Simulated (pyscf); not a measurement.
Elementary routes open to H₃C–GeH₃ + H₂ in the gas phase (singlet surface):
A. CH₄ + GeH₄ (C–Ge, H–H broken; C–H, Ge–H formed)
B. H₃C–GeH: [singlet] + H₂ + H₂ (Ge–H, Ge–H, H–H broken; H–H, H–H formed)

Single points on ωB97X-D3(BJ)/def2-SVP structures (PySCF, gas phase).

### Question
Rank the routes by free-energy barrier at 1200 K, lowest first, for ωB97M-D3(BJ)/def2-TZVP energies (ideal gas, 1 atm, RRHO with modes under 100 cm⁻¹ raised to 100, one conformer, R ln 2 for chiral ones without a mode under 150 cm⁻¹).

### Answer
B (432.8 kJ/mol), A (470.0 kJ/mol)

Route B is the fastest of these, ahead of the next by 37.2 kJ/mol. The most stable products are those of A (ΔG = -24.4 kJ/mol), whose barrier is 37.2 kJ/mol higher: the kinetic and the thermodynamic product differ. At 298 K B is still the fastest. Only these routes are compared; each barrier is that of the saddle found, and lower ones may exist. Elements up to Kr have no core potential and no relativistic terms here.
